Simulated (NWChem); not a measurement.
System: C$_{2}$H$_{4}$O$_{2}$, triplet; SMILES of the neutral closed-shell parent CC(=O)O

```xyz
8

C     -0.8420     1.0676    -0.0224
C      0.0889    -0.0560     0.3035
O     -0.3063    -1.3389     0.0407
O      1.3501     0.1274    -0.1016
H     -0.4748     2.0221     0.3808
H     -0.9762     1.1803    -1.1171
H     -1.8201     0.8482     0.4300
H     -0.0623    -1.5748    -0.8717
```
Atoms are numbered in this order, from 1.

Results from NWChem. Pople sets run with spherical d functions. Spin-unrestricted. Geometry: optimised at PBE0/def2-SVP, spin-unrestricted. The spin multiplicity was typed, not searched, and may not be the lowest. No stability test was run on the SCF state. Level: M05-2X/6-31G* with SMD (1 M gas to 1 M solution), gas-phase geometry. Reactions with the solvent are ignored.

| solvent | dielectric constant | solvation free energy (kcal/mol) | cavity-dispersion-structure term (kcal/mol) | dipole in solution (D) |
|---|---|---|---|---|
| water | 78.4 | -4.9 | 3.4 | 2.50 |
| acetonitrile | 35.7 | -5.0 | -0.3 | 2.35 |
| methanol | 32.6 | -5.2 | 2.9 | 2.49 |
| benzene | 2.27 | -3.8 | -1.6 | 2.15 |
| N,N-dimethylformamide | 37.2 | -5.4 | -1.5 | 2.32 |
